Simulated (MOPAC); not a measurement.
# C4H9NO (dimethylacetamide): PM3

Aim: the vertical ionisation energy of C4H9NO (dimethylacetamide) at PM3, from 2 runs. 

The results are computed with MOPAC 23.2.5.

11 further runs of the same task are left out: 1 that didn't finish, 10 set aside as unsound or not needed.

### 1 Starting point

The species is C4H9NO (15 atoms), meant as a singlet with charge 0. SMILES: `CC(=O)N(C)C`. Geometry: optimised at PM3. This is one conformer, not always the lowest.

Bond lengths: C1–C2 1.507 Å, C2–O3 1.222 Å, C2–N4 1.440 Å, N4–C5 1.480 Å, N4–C6 1.479 Å, C1–H7 1.099 Å, C1–H8 1.099 Å, C1–H9 1.099 Å, C5–H10 1.098 Å, C5–H11 1.100 Å, C5–H12 1.098 Å, C6–H13 1.098 Å, C6–H14 1.098 Å, C6–H15 1.100 Å. Some angles: C1–C2–O3 122.7°, C1–C2–N4 118.9°, O3–C2–N4 118.3°, C2–N4–C5 117.7°, C2–N4–C6 117.2°, C5–N4–C6 113.6°, C2–C1–H7 111.3°, C2–C1–H8 111.2°, C2–C1–H9 111.4°, N4–C5–H10 110.0°.

### 2 The harmonic vibrations at PM3

Contents of input.mop:

```
PM3 THERMO(200,600,200) FORCE AUX(PRECISION=9) THREADS=1
C4H9NO charge 0

C      0.029126 +1    -0.857733 +1     1.862878 +1
C      0.725529 +1    -0.642308 +1     0.543958 +1
O      1.730681 +1    -1.256650 +1     0.220789 +1
N      0.240843 +1     0.386472 +1    -0.340068 +1
C      0.798882 +1     0.436371 +1    -1.710437 +1
C     -1.201732 +1     0.708018 +1    -0.276014 +1
H      0.561125 +1    -1.596031 +1     2.478209 +1
H     -0.994566 +1    -1.228509 +1     1.714817 +1
H     -0.028607 +1     0.073587 +1     2.442632 +1
H      1.895769 +1     0.406622 +1    -1.669922 +1
H      0.452656 +1    -0.396081 +1    -2.339957 +1
H      0.501510 +1     1.380330 +1    -2.186524 +1
H     -1.477757 +1     0.985442 +1     0.750371 +1
H     -1.416837 +1     1.567868 +1    -0.924763 +1
H     -1.840963 +1    -0.129343 +1    -0.593256 +1
```

On the command line:

```console
mopac input.mop
```

input.out:

```text
MOPAC v23.2.5
PM3 CALCULATION RESULTS
[...]
           Empirical Formula: C4 H9 N O  =    15 atoms
      MOLECULAR POINT GROUP   :   C1
[...]
 DIPOLE           X         Y         Z       TOTAL
 POINT-CHG.    -1.226    -2.526     0.053     2.809
 HYBRID        -0.129    -0.219     0.770     0.811
 SUM           -1.355    -2.745     0.823     3.170
          GRADIENT NORM =   0.02960
[...]
          ZERO POINT ENERGY      79.612 KCAL/MOL
[...]
 FREQUENCY            63.38         C  1 -- C  2         +11.9% (724.3%)      0.0%
[...]
 FREQUENCY           123.73         C  5 -- H 11         +26.9% (461.1%)      2.1%
[...]
 FREQUENCY          3080.97         C  1 -- H  7         +51.2% ( 73.9%)     97.6%
[...]
 FREQUENCY          3130.30         C  6 -- H 14         +30.2% ( 53.0%)     98.3%
[...]
 FREQUENCY          3132.45         C  5 -- H 10         +31.0% ( 53.7%)     98.4%
[...]
 FREQUENCY          3173.23         C  1 -- H  7         +39.0% ( 60.1%)     97.8%
[...]
   TEMP. (K)   PARTITION FUNCTION   H.O.F.    ENTHALPY  HEAT CAPACITY ENTROPY
                                   KCAL/MOL   CAL/MOLE    CAL/K/MOL  CAL/K/MOL
 298.00  VIB.     0.9439D+02                  3140.2704    20.6719    19.5746
         ROT.     0.1500D+06                   888.2803     2.9808    26.6650
         INT.     0.1416D+08                  4028.5507    23.6527    46.2395
         TRA.     0.7862D+27                  1480.4672     4.9680    39.3048
         TOT.                      -51.993    5509.0179    28.6207    85.5443
 200.00  VIB.     0.1626D+02                  1439.9101    14.1602    12.7416
         ROT.     0.8247D+05                   596.1613     2.9808    25.4763
[...]
           FORCE CONSTANT IN CARTESIAN COORDINATES (Millidynes/A)
    ATOM   CHEMICAL       X               Y               Z
   NUMBER   SYMBOL  FORCE CONSTANT  FORCE CONSTANT  FORCE CONSTANT
      1       C        8.195766        8.545394        7.944971
      2       C       11.876747       13.877529        2.916616
      3       O        5.430008       10.889038        0.357055
      4       N        8.806177        8.309482        2.335846
      5       C        8.119949        8.735575        8.027862
      6       C        8.612411        8.258864        7.955724
      7       H        1.307162        4.827660        0.662097
      8       H        1.223404        1.567423        3.893020
      9       H        1.243194        1.811773        3.650390
     10       H        1.432077        3.042942        2.169391
[...]
 * JOB ENDED NORMALLY *
[...]
```

Wall time 0.36 s (1 thread of Arm Neoverse N1, shared host).

### 3 The doublet cation: the energy at PM3

input.mop, as its differences from that of step 2:

```diff
@@ -1,3 +1,3 @@
-PM3 THERMO(200,600,200) FORCE AUX(PRECISION=9) THREADS=1
-C4H9NO charge 0
+PM3 DISP CHARGE=1 1SCF DOUBLET UHF AUX(PRECISION=6) THREADS=1
+C4H9NO, PM3
```

On the command line:

```console
mopac input.mop
```

input.out:

```text
MOPAC v23.2.5
PM3 CALCULATION RESULTS
[...]
           Empirical Formula: C4 H9 N O  =    15 atoms
      MOLECULAR POINT GROUP   :   C1
[...]
     SCF FIELD WAS ACHIEVED
[...]
                              SUM =        153.05636 KCAL/MOL = FINAL HEAT OF FORMATION
          TOTAL ENERGY            =      -1060.35743 EV
          ELECTRONIC ENERGY       =      -4334.41323 EV
          CORE-CORE REPULSION     =       3274.05581 EV
          COSMO AREA              =        132.84 SQUARE ANGSTROMS
          COSMO VOLUME            =        123.40 CUBIC ANGSTROMS
          IONIZATION POTENTIAL    =         16.900249 EV
          ALPHA SOMO LUMO (EV)    =        -17.039 -5.303
          BETA  SOMO LUMO (EV)    =        -16.900 -8.299
          NO. OF ALPHA ELECTRONS  =         18
          NO. OF BETA  ELECTRONS  =         17
          MOLECULAR WEIGHT        =         87.1212         POINT GROUP:  C1
[...]
                             CARTESIAN COORDINATES
   1    C        0.029126000    -0.857733000     1.862878000
   2    C        0.725529000    -0.642308000     0.543958000
   3    O        1.730681000    -1.256650000     0.220789000
   4    N        0.240843000     0.386472000    -0.340068000
   5    C        0.798882000     0.436371000    -1.710437000
   6    C       -1.201732000     0.708018000    -0.276014000
   7    H        0.561125000    -1.596031000     2.478209000
   8    H       -0.994566000    -1.228509000     1.714817000
   9    H       -0.028607000     0.073587000     2.442632000
  10    H        1.895769000     0.406622000    -1.669922000
  11    H        0.452656000    -0.396081000    -2.339957000
  12    H        0.501510000     1.380330000    -2.186524000
  13    H       -1.477757000     0.985442000     0.750371000
[...]
              NET ATOMIC CHARGES AND DIPOLE CONTRIBUTIONS
  ATOM NO.   TYPE          CHARGE      No. of ELECS.   s-Pop       p-Pop
    1          C          -0.137759        4.1378     1.13843     2.99933
    2          C           0.153799        3.8462     1.24225     2.60396
    3          O          -0.147754        6.1478     1.86702     4.28073
    4          N           0.461842        4.5382     1.36902     3.16914
    5          C          -0.191072        4.1911     1.16749     3.02358
    6          C          -0.192714        4.1927     1.16859     3.02413
    7          H           0.120548        0.8795     0.87945
    8          H           0.089778        0.9102     0.91022
    9          H           0.093545        0.9065     0.90645
   10          H           0.127787        0.8722     0.87221
   11          H           0.138610        0.8614     0.86139
   12          H           0.114058        0.8859     0.88594
[...]
 DIPOLE           X         Y         Z       TOTAL
 POINT-CHG.    -2.814     2.443    -1.103     3.887
 HYBRID        -0.239     0.177    -0.213     0.365
 SUM           -3.053     2.620    -1.316     4.232
[...]
                    (S**2)  =    0.777059
[...]
 * JOB ENDED NORMALLY *
[...]
```

It took 0.04 s on 1 thread of Arm Neoverse N1, shared host.

### 4 Summary of results

Level: PM3.

| quantity | value |
| --- | --- |
| run 2, PM3: heat of formation | -52.0 kcal/mol |
| run 2, PM3: lowest harmonic wavenumber | 63 cm⁻¹ |
| run 2, PM3: highest harmonic wavenumber | 3173 cm⁻¹ |
| run 2, PM3: zero-point energy | 333.1 kJ/mol |
| doublet cation: total energy | -38.96742 Eh |
| doublet cation: HOMO energy (over α and β) | -16.90 eV |
| doublet cation: LUMO energy (over α and β) | -8.30 eV |
| doublet cation: heat of formation | 153.1 kcal/mol |
| doublet cation: ⟨S²⟩ | 0.777 |
| vertical ionisation energy (to the doublet cation) | 8.892 eV |

What this shows: Removing an electron at fixed nuclei costs 8.89 eV (858 kJ/mol). All 39 modes (run 2, PM3) are real, so the shape is a minimum at this level.
